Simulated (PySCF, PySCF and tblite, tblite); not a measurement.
# 2-butanone (C₄H₈O): conformers and averaged spectra

Aim: find the conformers of 2-butanone (C₄H₈O) (`CCC(C)=O`), weigh them, and average their properties.

Computed with tblite 0.8.0 (tight binding) and PySCF 2.14.0 (DFT, with response routines of our own); each step states its level. Atoms count from 0 throughout.

## Step 1: The molecule as given

13 atoms, charge 0, multiplicity 1; geometry from: MMFF94s geometry.

Bonds of the start (Å): C0–C1 1.53, C0–H5 1.09, C0–H6 1.09, C0–H7 1.09, C1–C2 1.52, C1–H8 1.10, C1–H9 1.10, C2–C3 1.51, C2–O4 1.20, C3–H10 1.11, C3–H11 1.10, C3–H12 1.11.

## Step 2: GFN2-xTB relaxation, conformer 1

What the job is given:

```
{"job": {"xc": "GFN2-xTB", "basis": "xTB", "kind": "relax"}, "charge": 0, "multiplicity": 1}
C     -1.824600     0.051500    -0.523600
C     -0.491000     0.519800     0.051200
C      0.537300    -0.593700     0.090000
C      1.918900    -0.149500     0.513800
O      0.282100    -1.733900    -0.197400
H     -1.693500    -0.296700    -1.551100
H     -2.547400     0.865500    -0.515300
H     -2.217400    -0.780200     0.066100
H     -0.627700     0.883300     1.079100
H     -0.083000     1.352900    -0.535800
H      2.371900     0.443800    -0.310400
H      2.544300    -1.033700     0.710700
H      1.863500     0.496000     1.415300
```

The run is started by

```console
OMP_NUM_THREADS=1 python ens_run.py task.json out
```

The driver reads the study from task.json and runs its stages one after another.

Output:

```text
step      E/eV     max force
  0    -454.33597    0.733
  1    -454.35290    0.340
  2    -454.35872    0.225
  3    -454.35940    0.165
  4    -454.35981    0.042
  5    -454.35988    0.033
  6    -454.35996    0.021
  7    -454.35998    0.021
  8    -454.36001    0.010
  9    -454.36002    0.008
 10    -454.36003    0.008
 11    -454.36003    0.007
 12    -454.36004    0.007
 13    -454.36005    0.006
 14    -454.36005    0.008
 15    -454.36006    0.008
 16    -454.36007    0.008
 17    -454.36007    0.008
 18    -454.36008    0.008
 19    -454.36008    0.006
 20    -454.36009    0.004
 21    -454.36009    0.005
 22    -454.36009    0.005
 23    -454.36010    0.005
 24    -454.36010    0.005
 25    -454.36010    0.004
 26    -454.36010    0.004
 27    -454.36011    0.005
 28    -454.36011    0.005
 29    -454.36011    0.008
 30    -454.36012    0.008
 31    -454.36012    0.005
 32    -454.36013    0.004
 33    -454.36013    0.005
 34    -454.36013    0.007
 35    -454.36014    0.008
 36    -454.36014    0.008
 37    -454.36015    0.009
 38    -454.36016    0.013
 39    -454.36019    0.015
 40    -454.36021    0.018
 41    -454.36025    0.014
 42    -454.36028    0.016
 43    -454.36032    0.023
 44    -454.36036    0.021
 45    -454.36038    0.013
 46    -454.36039    0.008
 47    -454.36040    0.008
 48    -454.36041    0.010
 49    -454.36042    0.009
 50    -454.36043    0.005
 51    -454.36043    0.004
```

Relaxing gained 0.024 eV and moved the atoms by 0.05 Å on average (rms).

GFN2-xTB relaxation, conformer 2:

What the job is given:

```
{"job": {"xc": "GFN2-xTB", "basis": "xTB", "kind": "relax"}, "charge": 0, "multiplicity": 1}
C      1.571800     0.332400    -0.252800
C      0.611000    -0.733200     0.236000
C     -0.679600    -0.142500     0.727100
C     -1.683000     0.290500    -0.335400
O     -0.919200     0.019700     1.929900
H      1.147900     0.852600    -1.127300
H      2.522900    -0.103300    -0.543300
H      1.754900     1.090400     0.527900
H      1.075000    -1.286500     1.081600
H      0.400600    -1.471600    -0.535600
H     -2.625000     0.569600     0.150900
H     -1.884300    -0.555600    -1.001200
H     -1.297400     1.138000    -0.875500
```

Output:

```text
step      E/eV     max force
  0    -454.25635    2.320
  1    -454.28374    2.868
  2    -454.32828    0.343
  3    -454.33144    0.162
  4    -454.33455    0.202
  5    -454.33626    0.196
  6    -454.33718    0.088
  7    -454.33768    0.060
  8    -454.33803    0.056
  9    -454.33828    0.050
 10    -454.33853    0.043
 11    -454.33882    0.054
 12    -454.33908    0.050
 13    -454.33927    0.044
 14    -454.33942    0.031
 15    -454.33942    0.031
 16    -454.33949    0.028
 17    -454.33967    0.042
 18    -454.33971    0.046
 19    -454.33976    0.034
 20    -454.33986    0.018
 21    -454.33988    0.020
 22    -454.33998    0.018
 23    -454.34003    0.018
 24    -454.34008    0.019
 25    -454.34013    0.016
 26    -454.34019    0.019
 27    -454.34025    0.017
 28    -454.34029    0.016
 29    -454.34032    0.015
 30    -454.34033    0.013
 31    -454.34035    0.011
 32    -454.34037    0.013
 33    -454.34039    0.016
 34    -454.34041    0.017
 35    -454.34043    0.015
 36    -454.34045    0.013
 37    -454.34049    0.018
 38    -454.34052    0.019
 39    -454.34055    0.014
 40    -454.34058    0.016
 41    -454.34062    0.018
 42    -454.34067    0.026
 43    -454.34074    0.030
 44    -454.34080    0.024
 45    -454.34086    0.020
 46    -454.34090    0.022
 47    -454.34096    0.027
 48    -454.34102    0.034
 49    -454.34109    0.030
 50    -454.34114    0.018
 51    -454.34117    0.017
 52    -454.34121    0.018
 53    -454.34124    0.022
 54    -454.34129    0.018
 55    -454.34133    0.015
 56    -454.34136    0.014
 57    -454.34139    0.015
 58    -454.34141    0.016
 59    -454.34143    0.014
 60    -454.34144    0.008
 61    -454.34145    0.006
 62    -454.34145    0.008
 63    -454.34146    0.010
 64    -454.34147    0.011
 65    -454.34149    0.009
 66    -454.34150    0.009
 67    -454.34152    0.012
 68    -454.34154    0.013
 69    -454.34157    0.019
 70    -454.34162    0.023
 71    -454.34171    0.031
 72    -454.34188    0.046
 73    -454.34215    0.060
 74    -454.34247    0.064
 75    -454.34169    0.152
 76    -454.34294    0.041
 77    -454.34302    0.027
 78    -454.34310    0.022
 79    -454.34318    0.033
 80    -454.34324    0.025
 81    -454.34335    0.021
 82    -454.34342    0.023
 83    -454.34347    0.020
 84    -454.34351    0.017
 85    -454.34357    0.019
 86    -454.34364    0.026
 87    -454.34377    0.033
 88    -454.34395    0.034
 89    -454.34420    0.050
 90    -454.34445    0.050
 91    -454.34496    0.065
 92    -454.34556    0.068
 93    -454.34601    0.043
 94    -454.34628    0.039
 95    -454.34646    0.033
 96    -454.34661    0.041
 97    -454.34674    0.023
 98    -454.34685    0.020
 99    -454.34689    0.021
100    -454.34697    0.020
101    -454.34700    0.014
102    -454.34701    0.009
103    -454.34702    0.008
104    -454.34703    0.007
105    -454.34704    0.008
106    -454.34705    0.008
107    -454.34706    0.008
108    -454.34706    0.008
109    -454.34707    0.008
110    -454.34708    0.008
111    -454.34709    0.007
112    -454.34710    0.006
113    -454.34710    0.009
114    -454.34711    0.010
115    -454.34712    0.007
116    -454.34712    0.004
```

Relaxing gained 0.091 eV and moved the atoms by 0.24 Å on average (rms).

## Step 3: DFT optimisation, start 1: PBE0-D3(BJ)/def2-SVP

What the job is given:

```
{"job": {"kind": "geom", "xc": "PBE0", "basis": "def2-SVP", "d3": "d3bj", "grid": 1, "maxiter": 40}, "charge": 0, "multiplicity": 1}
C     -1.815814     0.059972    -0.540217
C     -0.498232     0.511191     0.075624
C      0.529840    -0.601470     0.121066
C      1.920545    -0.143985     0.493278
O      0.267092    -1.750968    -0.118970
H     -1.663701    -0.243713    -1.572879
H     -2.546870     0.864159    -0.514416
H     -2.209351    -0.793127     0.006017
H     -0.660062     0.844409     1.104755
H     -0.079742     1.355611    -0.476181
H      2.350727     0.395472    -0.348896
H      2.549581    -1.001264     0.717409
H      1.889277     0.529010     1.346071
```

Output:

```text
step      E/eV     max force
  0     -6313.89642   1.0601
  1     -6313.93134   0.3939
  2     -6313.93230   0.1627
  3     -6313.93365   0.1036
  4     -6313.93428   0.0437
  5     -6313.93432   0.0133
```

Wall time 23 s (1 thread of Arm Neoverse V2, shared host); peak memory 0.43 GiB.

The energy fell by 0.038 eV, and the atoms moved 0.06 Å (root mean square).

## Step 4: DFT optimisation, start 2: PBE0-D3(BJ)/def2-SVP

What the job is given:

```
{"job": {"kind": "geom", "xc": "PBE0", "basis": "def2-SVP", "d3": "d3bj", "grid": 1, "maxiter": 40}, "charge": 0, "multiplicity": 1}
C      1.586639     0.387029    -0.176026
C      0.600015    -0.728543     0.178659
C     -0.676854    -0.116894     0.719492
C     -1.708834     0.216772    -0.327225
O     -0.842586     0.097340     1.892774
H      1.186693     1.024731    -0.961312
H      2.524411    -0.039714    -0.523391
H      1.787184     1.000732     0.698834
H      1.040873    -1.361158     0.950473
H      0.386965    -1.329926    -0.705654
H     -2.494579     0.835828     0.097103
H     -2.147541    -0.710896    -0.691881
H     -1.246773     0.725186    -1.169573
```

Output:

```text
step      E/eV     max force
  0     -6313.81602   0.6057
  1     -6313.84764   0.1545
  2     -6313.84802   0.0157
```

Wall time 12 s (1 thread of Arm Neoverse V2, shared host); peak memory 0.44 GiB.

Gain 0.032 eV; displacement 0.04 Å root mean square.

## Step 5: Shieldings, conformer 1: WP04/pcSseg-1 in chloroform

What the job is given:

```
{"job": {"xc": "WP04", "basis": "pcSseg-1", "solvent": "chloroform", "kind": "nmr", "pop": true}, "charge": 0, "multiplicity": 1}
C     -1.832218     0.050148    -0.525331
C     -0.506698     0.514144     0.042409
C      0.543880    -0.576449     0.095952
C      1.930797    -0.154824     0.518667
O      0.286568    -1.720753    -0.192177
H     -1.714826    -0.301769    -1.560728
H     -2.573813     0.861973    -0.517874
H     -2.231084    -0.793387     0.055691
H     -0.623081     0.899562     1.072544
H     -0.089461     1.364063    -0.527122
H      2.393878     0.435265    -0.289637
H      2.547075    -1.042294     0.709639
H      1.902272     0.489617     1.410627
```

Output:

```text
coarse grid: 10392 points
cycle   1  E = -237.7288110010  dE =  4.156e-01  |g| = 1.109e+00  |ddm| = 3.095e+00
cycle   2  E = -237.0320789583  dE =  6.967e-01  |g| = 2.122e+00  |ddm| = 3.060e+00
cycle   3  E = -237.9364750012  dE = -9.044e-01  |g| = 3.477e-01  |ddm| = 2.580e+00
cycle   4  E = -237.9628781441  dE = -2.640e-02  |g| = 8.929e-02  |ddm| = 2.948e-01
cycle   5  E = -237.9647750792  dE = -1.897e-03  |g| = 1.628e-02  |ddm| = 6.632e-02
cycle   6  E = -237.9648286758  dE = -5.360e-05  |g| = 6.010e-03  |ddm| = 1.608e-02
cycle   7  E = -237.9648368072  dE = -8.131e-06  |g| = 1.006e-03  |ddm| = 5.990e-03
final grid: 99016 points
cycle   8  E = -238.0249681207  dE = -3.893e-05  |g| = 1.054e-02  |ddm| = 2.697e-02
cycle   9  E = -238.0249093533  dE =  5.877e-05  |g| = 2.037e-02  |ddm| = 1.983e-02
cycle  10  E = -238.0249900936  dE = -8.074e-05  |g| = 3.115e-03  |ddm| = 1.442e-02
cycle  11  E = -238.0249920366  dE = -1.943e-06  |g| = 1.688e-04  |ddm| = 2.030e-03
cycle  12  E = -238.0249920410  dE = -4.480e-09  |g| = 9.889e-05  |ddm| = 2.505e-04
cycle  13  E = -238.0249920434  dE = -2.356e-09  |g| = 1.540e-05  |ddm| = 9.052e-05
cycle  14  E = -238.0249920435  dE = -5.019e-11  |g| = 4.237e-06  |ddm| = 1.475e-05
converged SCF energy = -238.0249920435

GIAO shielding tensors (ppm)
atom      isotropic    diamagn.    paramagn.     s11        s22        s33       span
  0 C      161.474     246.537     -85.063    157.073    158.751    168.597     11.524
  1 C      132.947     255.067    -122.121    110.394    124.028    164.418     54.024
  2 C      -46.295     252.365    -298.660   -127.483    -98.961     87.559    215.042
  3 C      140.564     251.919    -111.354    121.407    123.426    176.860     55.453
  4 O     -286.848     405.647    -692.495   -818.033   -390.960    348.449   1166.482
  5 H       30.613      30.317       0.296     27.245     28.425     36.169      8.924
  6 H       30.724      28.306       2.417     26.657     28.663     36.851     10.195
  7 H       30.360      30.231       0.129     26.804     28.482     35.793      8.988
  8 H       29.268      32.282      -3.014     25.481     29.429     32.894      7.413
  9 H       29.117      32.826      -3.709     25.353     29.346     32.652      7.299
 10 H       29.296      29.621      -0.325     26.623     28.492     32.773      6.150
 11 H       29.686      28.640       1.046     26.545     28.319     34.194      7.649
 12 H       29.177      30.061      -0.884     26.181     29.353     31.995      5.814
```

Run time: 14 s. Hardware: 1 thread of Arm Neoverse V2, shared host; peak memory 0.71 GiB.

This run: HOMO -8.42 eV, LUMO -2.61 eV; dipole 3.65 D.

Orbitals, density, ELF and potential are computed afterwards from the orbital file.

Frontier orbitals at WP04/pcSseg-1, with the share of their density that lies nearest to each atom:

```csv
orbital,energy (eV),lies on
HOMO,-8.42,"O4 65 %; C1, C3 about 9 % each; C2 7 %"
LUMO,-2.61,C2 50 %; O4 30 %
```

ELF in a plane through or near 7 of the atoms.

Values, 10 rows by 14 columns:
```
0.00 0.00 0.00 0.00 0.00 0.00 0.00 0.00 0.00 0.00 0.00 0.00 0.00 0.00
0.00 0.00 0.00 0.00 0.00 0.00 0.00 0.00 0.00 0.00 0.00 0.00 0.00 0.00
0.00 0.00 0.00 0.00 0.00 0.00 0.00 0.02 0.01 0.00 0.00 0.00 0.00 0.00
0.00 0.00 0.00 0.10 0.41 0.07 0.04 0.57 0.35 0.05 0.92 0.93 0.01 0.00
0.00 0.00 0.02 0.25 0.75 0.38 0.13 0.16 0.41 0.63 1.00 1.00 0.11 0.00
0.00 0.00 0.33 0.83 0.39 0.92 0.21 0.87 0.77 0.68 0.55 0.31 0.01 0.00
0.00 0.00 0.84 1.00 0.77 0.21 0.80 0.49 0.03 0.51 0.35 0.04 0.00 0.00
0.00 0.00 0.03 0.54 0.01 0.67 0.82 0.91 0.37 0.02 0.03 0.00 0.00 0.00
0.00 0.00 0.00 0.00 0.00 0.24 0.40 0.25 0.04 0.00 0.00 0.00 0.00 0.00
0.00 0.00 0.00 0.00 0.00 0.00 0.00 0.00 0.00 0.00 0.00 0.00 0.00 0.00
```
The map spans 10.6 Å across and 8.6 Å up, centred on the molecule. Atoms in the plane (x, y in Å): C0 (1.9, -0.1), C1 (0.5, 0.5), C2 (-0.6, -0.5), C3 (-2.0, 0.0), O4 (-0.4, -1.7), H6 (2.7, 0.7), H11 (-2.7, -0.8).

On the surface of density 0.002 e/bohr³ the electrostatic potential runs from -2.13 V near O4 to 1.17 V near H12.

## Step 6: Single-point energy, conformer 1: PBE0/def2-TZVP in chloroform

Changed since step 5:

```diff
@@ -1,2 +1,2 @@
-{"job": {"xc": "WP04", "basis": "pcSseg-1", "solvent": "chloroform", "kind": "nmr", "pop": true}, "charge": 0, "multiplicity": 1}
+{"job": {"xc": "PBE0", "basis": "def2-TZVP", "solvent": "chloroform", "kind": "sp"}, "charge": 0, "multiplicity": 1}
 C     -1.832218     0.050148    -0.525331
```

Output:

```text
coarse grid: 10392 points
cycle   1  E = -232.1732773571  dE =  4.436e-01  |g| = 7.889e-01  |ddm| = 2.498e+00
cycle   2  E = -231.8817440557  dE =  2.915e-01  |g| = 1.478e+00  |ddm| = 3.957e+00
cycle   3  E = -232.2911771793  dE = -4.094e-01  |g| = 1.566e-01  |ddm| = 3.320e+00
cycle   4  E = -232.2965852308  dE = -5.408e-03  |g| = 4.520e-02  |ddm| = 1.272e-01
cycle   5  E = -232.2970440533  dE = -4.588e-04  |g| = 6.701e-03  |ddm| = 3.388e-02
cycle   6  E = -232.2970525808  dE = -8.527e-06  |g| = 2.667e-03  |ddm| = 5.364e-03
final grid: 99016 points
cycle   7  E = -232.2874145440  dE = -3.958e-05  |g| = 1.293e-02  |ddm| = 5.547e-02
cycle   8  E = -232.2873493708  dE =  6.517e-05  |g| = 2.283e-02  |ddm| = 2.789e-02
cycle   9  E = -232.2874464864  dE = -9.712e-05  |g| = 2.410e-03  |ddm| = 2.041e-02
cycle  10  E = -232.2874476793  dE = -1.193e-06  |g| = 1.686e-04  |ddm| = 1.978e-03
cycle  11  E = -232.2874476852  dE = -5.931e-09  |g| = 7.088e-05  |ddm| = 2.254e-04
cycle  12  E = -232.2874476863  dE = -1.148e-09  |g| = 1.625e-05  |ddm| = 7.364e-05
cycle  13  E = -232.2874476864  dE = -6.253e-11  |g| = 2.515e-06  |ddm| = 1.541e-05
converged SCF energy = -232.2874476864
```

Wall time 9.9 s (1 thread of Arm Neoverse V2, shared host); peak memory 0.85 GiB.

In short: HOMO -7.26 eV, LUMO -0.28 eV; dipole 3.60 D.

## Step 7: Shieldings, conformer 2: WP04/pcSseg-1 in chloroform

What the job is given:

```
{"job": {"xc": "WP04", "basis": "pcSseg-1", "solvent": "chloroform", "kind": "nmr", "pop": false}, "charge": 0, "multiplicity": 1}
C      1.611587     0.382003    -0.173651
C      0.609959    -0.716224     0.178844
C     -0.682938    -0.119696     0.701602
C     -1.738436     0.216152    -0.323553
O     -0.843594     0.094062     1.879130
H      1.233005     1.041044    -0.971288
H      2.560863    -0.049819    -0.523308
H      1.825442     1.006311     0.706614
H      1.019846    -1.356194     0.974373
H      0.410274    -1.343723    -0.704957
H     -2.527045     0.826354     0.133561
H     -2.180239    -0.718659    -0.705758
H     -1.303111     0.738876    -1.189336
```

Output:

```text
coarse grid: 10392 points
cycle   1  E = -237.7332161984  dE =  4.028e-01  |g| = 1.101e+00  |ddm| = 3.077e+00
cycle   2  E = -237.0680778755  dE =  6.651e-01  |g| = 2.091e+00  |ddm| = 2.824e+00
cycle   3  E = -237.9348263223  dE = -8.667e-01  |g| = 3.522e-01  |ddm| = 2.353e+00
cycle   4  E = -237.9621039336  dE = -2.728e-02  |g| = 8.974e-02  |ddm| = 2.949e-01
cycle   5  E = -237.9639915017  dE = -1.888e-03  |g| = 1.879e-02  |ddm| = 6.540e-02
cycle   6  E = -237.9640676772  dE = -7.618e-05  |g| = 6.036e-03  |ddm| = 1.809e-02
cycle   7  E = -237.9640757689  dE = -8.092e-06  |g| = 1.045e-03  |ddm| = 5.508e-03
final grid: 99016 points
cycle   8  E = -238.0230890177  dE = -3.283e-05  |g| = 1.086e-02  |ddm| = 2.380e-02
cycle   9  E = -238.0230208387  dE =  6.818e-05  |g| = 2.160e-02  |ddm| = 1.990e-02
cycle  10  E = -238.0231126341  dE = -9.180e-05  |g| = 3.050e-03  |ddm| = 1.457e-02
cycle  11  E = -238.0231144775  dE = -1.843e-06  |g| = 1.922e-04  |ddm| = 1.947e-03
cycle  12  E = -238.0231144835  dE = -6.056e-09  |g| = 1.092e-04  |ddm| = 2.579e-04
cycle  13  E = -238.0231144864  dE = -2.900e-09  |g| = 1.556e-05  |ddm| = 9.431e-05
cycle  14  E = -238.0231144865  dE = -5.275e-11  |g| = 4.316e-06  |ddm| = 1.478e-05
converged SCF energy = -238.0231144865

GIAO shielding tensors (ppm)
atom      isotropic    diamagn.    paramagn.     s11        s22        s33       span
  0 C      156.640     248.041     -91.401    148.384    150.826    170.710     22.325
  1 C      131.450     252.828    -121.378    113.799    121.133    159.419     45.620
  2 C      -48.844     252.011    -300.856   -128.704   -105.897     88.067    216.771
  3 C      141.215     252.828    -111.613    119.909    128.770    174.967     55.058
  4 O     -294.363     404.225    -698.588   -810.914   -390.282    318.106   1129.020
  5 H       30.332      31.296      -0.964     26.524     29.508     34.963      8.438
  6 H       30.260      28.518       1.743     26.970     27.496     36.316      9.346
  7 H       30.472      30.308       0.164     26.708     28.909     35.799      9.091
  8 H       29.656      31.070      -1.414     26.990     28.216     33.763      6.773
  9 H       29.170      32.502      -3.332     26.600     28.712     32.197      5.598
 10 H       29.827      29.113       0.714     26.871     28.231     34.380      7.509
 11 H       29.337      29.226       0.111     26.558     28.415     33.037      6.479
 12 H       28.953      31.643      -2.689     25.931     29.830     31.099      5.168
```

It took 9.5 s on 1 thread of Arm Neoverse V2, shared host; peak memory 0.7 GiB.

This run: HOMO -8.37 eV, LUMO -2.69 eV; dipole 3.72 D.

## Step 8: Single-point energy, conformer 2: PBE0/def2-TZVP in chloroform

Changed since step 7:

```diff
@@ -1,2 +1,2 @@
-{"job": {"xc": "WP04", "basis": "pcSseg-1", "solvent": "chloroform", "kind": "nmr", "pop": false}, "charge": 0, "multiplicity": 1}
+{"job": {"xc": "PBE0", "basis": "def2-TZVP", "solvent": "chloroform", "kind": "sp"}, "charge": 0, "multiplicity": 1}
 C      1.611587     0.382003    -0.173651
```

Output:

```text
coarse grid: 10392 points
cycle   1  E = -232.1748862445  dE =  4.312e-01  |g| = 7.826e-01  |ddm| = 2.492e+00
cycle   2  E = -231.8921997282  dE =  2.827e-01  |g| = 1.463e+00  |ddm| = 3.668e+00
cycle   3  E = -232.2895898262  dE = -3.974e-01  |g| = 1.582e-01  |ddm| = 3.047e+00
cycle   4  E = -232.2951380152  dE = -5.548e-03  |g| = 4.629e-02  |ddm| = 1.333e-01
cycle   5  E = -232.2956208404  dE = -4.828e-04  |g| = 7.391e-03  |ddm| = 3.417e-02
cycle   6  E = -232.2956316833  dE = -1.084e-05  |g| = 2.800e-03  |ddm| = 5.768e-03
cycle   7  E = -232.2956333688  dE = -1.685e-06  |g| = 5.851e-04  |ddm| = 4.441e-03
final grid: 99016 points
cycle   8  E = -232.2853398700  dE = -4.111e-05  |g| = 1.109e-02  |ddm| = 4.897e-02
cycle   9  E = -232.2852879674  dE =  5.190e-05  |g| = 1.999e-02  |ddm| = 2.004e-02
cycle  10  E = -232.2853635246  dE = -7.556e-05  |g| = 1.970e-03  |ddm| = 1.567e-02
cycle  11  E = -232.2853642870  dE = -7.624e-07  |g| = 1.931e-04  |ddm| = 2.020e-03
cycle  12  E = -232.2853642954  dE = -8.409e-09  |g| = 6.472e-05  |ddm| = 1.678e-04
cycle  13  E = -232.2853642963  dE = -9.585e-10  |g| = 1.609e-05  |ddm| = 8.004e-05
converged SCF energy = -232.2853642963
```

Run time: 9.7 s. Hardware: 1 thread of Arm Neoverse V2, shared host; peak memory 0.85 GiB.

Key values: HOMO -7.21 eV, LUMO -0.38 eV; dipole 3.66 D.

(Continued in part 2 of 3.)
